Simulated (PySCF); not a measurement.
Screening by computed properties: pick the candidate that meets the target.

All species are isolated and taken at one optimised geometry, non-relativistic unless stated; the electronic structure was computed with PySCF and density fitting.

The conformers computed, where there is a choice (atom-mapped SMILES and torsion angles):
- `[CH3:1]/[CH:2]=[CH:3]/[C:4]([CH3:5])=[O:6]`: C2–C3–C4–C5 -179°
- `[F:1][c:2]1[cH:3][cH:4][c:5](-[n:6]2[cH:7][c:8]([F:9])[n:10][n:11]2)[cH:12][cH:13]1`: C4–C5–N6–C7 180°
- `[CH3:1][P:2]([CH3:3])([CH3:4])([CH3:5])[C:6]([F:7])([F:8])[F:9]`: C1–P2–C6–F7 -9°
- `[N:1]#[C:2][CH2:3][SiH2:4][CH2:5][SiH2:6][CH2:7][F:8]`: C2–C3–Si4–C5 47°, C3–Si4–C5–Si6 48°, Si4–C5–Si6–C7 52°, C5–Si6–C7–F8 -65°
- `[CH3:1][N:2]([CH3:3])[c:4]1[cH:5][cH:6][c:7]([C:8]#[N:9])[cH:10][cH:11]1`: C1–N2–C4–C5 180°
- `[F:1][C:2]([F:3])([CH2:4][Cl:5])[Si@@H:6]1[CH2:7][SiH2:8][SiH2:9]1`: F1–C2–C4–Cl5 88°, F1–C2–Si6–C7 69°
- `[OH:1][c:2]1[cH:3][cH:4][s:5][c:6]1[SiH2:7][SiH2:8][O:9][SiH3:10]`: S5–C6–Si7–Si8 -178°, C6–Si7–Si8–O9 180°, H–O1–C2–C3 0°
- `[CH3:1][N:2]([CH3:3])[Si@H:4]([F:5])[NH:6][SiH3:7]`: C1–N2–Si4–F5 170°, N2–Si4–N6–Si7 -177°

The conformers of `O=[P@@H]1CCC[C@H]1C(F)(F)F` aren't listed.

**Question.** Wanted: HOMO energy between -7.2 eV and -6.2 eV (PBE0/pcSseg-1) and HOMO–LUMO gap below 7 eV (PBE0/pcSseg-1), at GFN2-xTB geometries. Which candidate meets both?
A. `Fc1n(C)n[n+](c1C)C`
B. `FC1=CC=C(N2C=C(F)N=N2)C=C1`
C. `O=[P@@H]1CCC[C@H]1C(F)(F)F`
D. `CN(C)c1ccc(C#N)cc1`
E. `N#CC[SiH2]C[SiH2]CF`
F. `CP(C)(C)(C)C(F)(F)F`
G. `C/C=C/C(C)=O`

**Answer.** G. Computed values:
```csv
species,HOMO energy,HOMO–LUMO gap
Fc1n(C)n[n+](c1C)C,-12.61 eV,6.67 eV
N#CC[SiH2]C[SiH2]CF,-8.59 eV,8.95 eV
O=[P@@H]1CCC[C@H]1C(F)(F)F,-7.94 eV,8.56 eV
FC1=CC=C(N2C=C(F)N=N2)C=C1,-7.24 eV,5.64 eV
C/C=C/C(C)=O,-7.13 eV,5.78 eV
CP(C)(C)(C)C(F)(F)F,-6.27 eV,7.34 eV
CN(C)c1ccc(C#N)cc1,-6.07 eV,5.26 eV
```

**Question.** Wanted: dipole moment above 2.5 D (PBE0/pcSseg-1) and smallest rotational constant above 0.7 GHz (GFN2-xTB), at GFN2-xTB geometries. Which candidate meets both?
A. `Oc1ccsc1[SiH2][SiH2]O[SiH3]`
B. `FC(F)(CCl)[Si@H]1[SiH2][SiH2]C1`
C. `CN(C)[Si@H](F)N[SiH3]`
D. `C(/C=C/C)(C)=O`
E. `FC1=CC=C(N2C=C(F)N=N2)C=C1`

**Answer.** D. Computed values:
```
                        species  dipole moment  smallest rotational constant
FC(F)(CCl)[Si@H]1[SiH2][SiH2]C1         1.05 D                     0.504 GHz
          CN(C)[Si@H](F)N[SiH3]         2.17 D                     0.798 GHz
    Oc1ccsc1[SiH2][SiH2]O[SiH3]         2.88 D                     0.271 GHz
                 C(/C=C/C)(C)=O         3.12 D                     1.601 GHz
     FC1=CC=C(N2C=C(F)N=N2)C=C1         3.73 D                     0.328 GHz
```

Cost: 10 timed runs behind this (PBE0/pcSseg-1 NMR shielding; inputs of 14 to 21 atoms) took 16 s to 2.1 min of wall time each (median 53 s), on one thread of Arm Neoverse N1 or Arm Neoverse V2 (where recorded). Some hosts were shared with other jobs, which can slow a run.
